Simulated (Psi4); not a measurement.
**LiF (SMILES [Li][F]) at MN15/aug-cc-pVDZ (sweep point 4)**

Aim: the vertical ionisation energy of LiF at MN15/aug-cc-pVDZ (sweep point 4), from 2 runs. 

The results are computed with Psi4 1.11.

## (1) The structure to begin with

The species is LiF (2 atoms), meant as a singlet with charge 0. SMILES: `[Li][F]`. The coordinates come from a PBE0-D4/def2-TZVP relaxation.

Bond lengths: Li1–F2 1.560 Å.

## (2) A single-point energy at MN15/aug-cc-pVDZ (sweep point 4)

Contents of input.inp:

```
memory 1600 MB

molecule {
  Li    -0.664430     0.218370    -0.344950
  F      0.664430    -0.218370     0.344950
  symmetry c1
}

set puream true
set scf_type pk
set dft_radial_points 99
set dft_spherical_points 590

result = energy('mn15/aug-cc-pVDZ')
print_variables()
```

Command:

```bash
psi4 -i input.inp -o input.out -n 1
```

input.out:

```text
[...]
  Running in c1 symmetry.
[...]
  Nuclear repulsion =    9.160769998843989
[...]
  Multiplicity = 1
[...]
  Nalpha       = 6
  Nbeta        = 6
[...]
    Number of basis functions: 46
[...]
   @RKS iter   1:  -107.20347414111089   -3.99039e-01   1.45680e-02 DIIS/ADIIS
[...]
   @RKS iter   7:  -107.36481010865199   -3.71083e-08   4.34592e-07 DIIS
[...]
    Orbital Energies [Eh]
    ---------------------
    Doubly Occupied:
       1A    -24.138080     2A     -2.044146     3A     -1.026298
       4A     -0.340406     5A     -0.324374     6A     -0.324374
[...]
  @RKS Final Energy:  -107.36481010865199
   => Energetics <=
    Nuclear Repulsion Energy =              9.1607699988439890
    One-Electron Energy =                -169.2477293534219029
    Two-Electron Energy =                  59.8217400061846263
    DFT Exchange-Correlation Energy =      -7.0995907602587058
    Empirical Dispersion Energy =           0.0000000000000000
    VV10 Nonlocal Energy =                  0.0000000000000000
    Total Energy =                       -107.3648101086519944
[...]
 Multipole Moments:
 ------------------------------------------------------------------------------------
     Multipole            Electronic (a.u.)      Nuclear  (a.u.)        Total (a.u.)
 ------------------------------------------------------------------------------------
 L = 1.  Multiply by 2.5417464519 to convert [e a0] to [Debye]
 Dipole X            :         -0.0000000            0.0000000           -0.0000000
 Dipole Y            :          0.0000000            0.0000000            0.0000000
 Dipole Z            :         -3.1754576            0.6966421           -2.4788155
 Magnitude           :                                                    2.4788155
[...]
```

It took 5.7 s on 1 thread of Intel Xeon at 2.70GHz, shared host; peak memory 0.62 GiB.

## (3) The doublet cation, same level

Contents of input.inp:

```
memory 1600 mb

molecule mol {
  1 2
  Li    -0.664430     0.218370    -0.344950
  F      0.664430    -0.218370     0.344950
  symmetry c1
}

set {
  basis aug-cc-pVDZ
  reference uks
  puream true
  scf_type pk
  dft_radial_points 99
  dft_spherical_points 590
  maxiter 100
}

result, w = energy('mn15', return_wfn=True)
print_variables()
```

Command:

```bash
psi4 -i input.inp -o input.out -n 1
```

input.out:

```text
[...]
  Running in c1 symmetry.
[...]
  Nuclear repulsion =    9.160769998843989
[...]
  Multiplicity = 2
[...]
  Nalpha       = 6
  Nbeta        = 5
[...]
    Number of basis functions: 46
[...]
   @UKS iter   1:  -106.93784332772837   -1.33409e-01   1.90745e-03 ADIIS/DIIS
[...]
   @UKS iter   6:  -106.94053841295680   -2.74486e-08   6.75952e-07 DIIS
[...]
   @S^2 Observed:                7.507505577E-01
[...]
    Orbital Energies [Eh]
    ---------------------
    Alpha Occupied:
       1A    -24.724569     2A     -2.365440     3A     -1.579684
       4A     -0.916631     5A     -0.865657     6A     -0.848770
    Alpha Virtual:
       7A     -0.180540     8A     -0.122752     9A     -0.118123
      10A     -0.098521    11A     -0.068817    12A     -0.055538
      13A     -0.054562    14A     -0.047306    15A     -0.008312
      16A     -0.006371    17A      0.010654    18A      0.020442
      19A      0.022608    20A      0.022737    21A      0.023844
      22A      0.030089    23A      0.072959    24A      0.142169
      25A      0.147922    26A      0.172566    27A      0.304909
[...]
  @UKS Final Energy:  -106.94053841295680
   => Energetics <=
    Nuclear Repulsion Energy =              9.1607699988439890
    One-Electron Energy =                -163.4105839933503717
    Two-Electron Energy =                  54.1905378478699973
    DFT Exchange-Correlation Energy =      -6.8812622663204106
    Empirical Dispersion Energy =           0.0000000000000000
    VV10 Nonlocal Energy =                  0.0000000000000000
    Total Energy =                       -106.9405384129567977
[...]
 Multipole Moments:
 ------------------------------------------------------------------------------------
     Multipole            Electronic (a.u.)      Nuclear  (a.u.)        Total (a.u.)
 ------------------------------------------------------------------------------------
 L = 1.  Multiply by 2.5417464519 to convert [e a0] to [Debye]
 Dipole X            :         -0.0000000            0.0000000           -0.0000000
 Dipole Y            :         -0.0000000            0.0000000           -0.0000000
 Dipole Z            :         -2.6217637            0.6966421           -1.9251215
 Magnitude           :                                                    1.9251215
[...]
```

It took 6.3 s on 1 thread of Intel Xeon at 2.70GHz, shared host; peak memory 0.62 GiB.

## (4) Results

Level: MN15/aug-cc-pVDZ (sweep point 4).

| quantity | value |
| --- | --- |
| singlet LiF: total energy | -107.36481 Eh |
| singlet LiF: dipole moment | 6.30 D |
| singlet LiF: HOMO energy | -8.83 eV |
| singlet LiF: LUMO energy | -0.20 eV |
| singlet LiF: HOMO–LUMO gap | 8.62 eV |
| doublet cation: total energy | -106.94054 Eh |
| doublet cation: HOMO energy (highest over α and β) | -22.11 eV |
| doublet cation: LUMO energy (lowest over α and β) | -14.34 eV |
| doublet cation: ⟨S²⟩ | 0.751 |
| vertical ionisation energy (to the doublet cation) | 11.545 eV |

**Reading.** The vertical ionisation energy comes to 11.55 eV (1114 kJ/mol). The negative HOMO energy of the first species, 8.83 eV, lies 2.72 eV below that difference.
